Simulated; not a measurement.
Program: an electronic-structure code.

input.yaml

```yaml
crystal:
  periodic: [false, false, false]
  atoms:
    - { symbol: S, position_ang: [-1.182726, -0.891731, -0.658341] }
    - { symbol: Al, position_ang: [-0.236501, 0.464268, 0.85252] }
    - { symbol: S, position_ang: [1.900229, 1.008211, 0.471009] }
    - { symbol: H, position_ang: [-2.392656, -0.924006, -0.027994] }
    - { symbol: H, position_ang: [1.961655, 0.269757, -0.678594] }
magnetization:
  spin_polarized: true
  initial_magnetization: 2
basis:
  gaussian: { orbitals: def2-SVP }
hamiltonian:
  xc: blyp
  dispersion: d4
neb:
  order_check: false
  images: 7
  f_tol: 0.05
  max_iterations: 6
  initial_path: idpp
  final_atoms:
    - { symbol: S, position_ang: [-1.55573, -1.02482397, -0.69668321] }
    - { symbol: Al, position_ang: [-0.11635973, 0.22481672, 0.47339641] }
    - { symbol: S, position_ang: [1.88663418, 0.40367199, -0.50561953] }
    - { symbol: H, position_ang: [-2.57379899, -0.85070633, 0.19500579] }
    - { symbol: H, position_ang: [2.40925554, 1.17354059, 0.49250054] }
```

Command:

```bash
$ dft run input.yaml --threads 1 --pin off --max-ram 2048MiB --backend cpu --events-out ev --progress --plain --runs-dir out
```

What does the program answer?

The input was rejected before any iteration.

```
Error: a molecule whose nuclei and cores have a total charge of 47 cannot have a net charge of 0 together with 2 unpaired electrons
```

Time and hardware: the BLYP-D4/def2-SVP path search behind this (5 atoms in its input) lasted 0.03 s of wall time on one thread of Arm Neoverse V1. The host was shared, so the time is rough. The program was a development build.
